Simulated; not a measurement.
## Energy profile

The step: CCl₂ + HF → CHCl₂F ([F][CH]([Cl])[Cl]); bonds formed: C1–H4, C1–F5; bonds broken: H4–F5 (atoms numbered as in the saddle structure below).

```xyz
5
angstrom
C 0.0578 -0.3450 -0.2735
Cl 1.6824 -0.1084 -0.5717
Cl -0.3163 -1.5474 0.8212
H -0.7076 0.5653 -0.4321
F -0.7163 1.4353 0.4560
```

Electronic energies by CCSD(T) at an estimated basis limit (MP2 extrapolated from triple and quadruple zeta, plus CCSD(T) − MP2 in triple zeta), on PBE0-D4/def2-TZVP structures; CHCl2F, singlet; no counterpoise correction. Basis: def2-TZVPP and def2-QZVPP; cores frozen in the correlated methods. Extrapolation: Hartree–Fock as exp(−7.88 √X), correlation as X^−2.97.

(1) Give the profile in eV, counted from the separated reactants. (Judge from chemistry; the value comes from the calculation.)

No T1 diagnostic of these runs exceeds 0.027. The T1 diagnostic is large here, which may signal multireference character or strong orbital relaxation, so CCSD(T) is less sure. The restricted Hartree–Fock reference is unstable towards an unrestricted one at one or more of these structures.

Answers

(1) The calculation gives:
| point | eV |
| --- | --- |
| separated: CCl2 (linked as [Cl][C][Cl]; C1, Cl2, Cl3; singlet) + HF (H4, F5; singlet) | 0.000 |
| start structure | -0.331 |
| saddle | 0.504 |
| end structure | -2.630 |

For scale, one of the runs: CCSD(T)/def2-TZVPP, 160 basis functions, launched by `dft run in.yaml --threads 2 --pin off --events-out ev --progress --plain --max-ram 4352MiB`. The run took 35 s on 2 CPU threads of an Arm Neoverse V1 (shared host), with 1.2 GiB of host memory at its peak.
